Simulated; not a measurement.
For HgO (Pnma, No. 62), PBE (PAW) gives:

- bulk modulus B0 = 15.9 GPa
- cohesive energy = 1.96 eV/atom

Task: What does r²SCAN (plane waves, PAW) give for the same quantities?

Result: 
- bulk modulus: 36.1 GPa (goes up by 130 %)
- cohesive energy: 2.05 eV/atom (goes up by 0.09 eV/atom)

Changes are worked out from the printed values.

Unless a cell is named, each level is at its own relaxed cell (PBE 18.74, r²SCAN 16.75 Å³/atom).

Levels without +SOC leave out spin–orbit coupling, which shifts energies and cells of such heavy elements.

Caveats: the bulk modulus is −V dP/dV from two relaxed cells at ±2 % in volume (PBE, r²SCAN); the cell is over a tenth larger than the published one under PBE, which lacks the dispersion that helps to hold HgO's zigzag chains together, so that the spacing between chains comes out too wide and the crystal too soft. The program's density-functional and Hartree–Fock values are scalar-relativistic unless marked +SOC, with PAW data made under PBE.
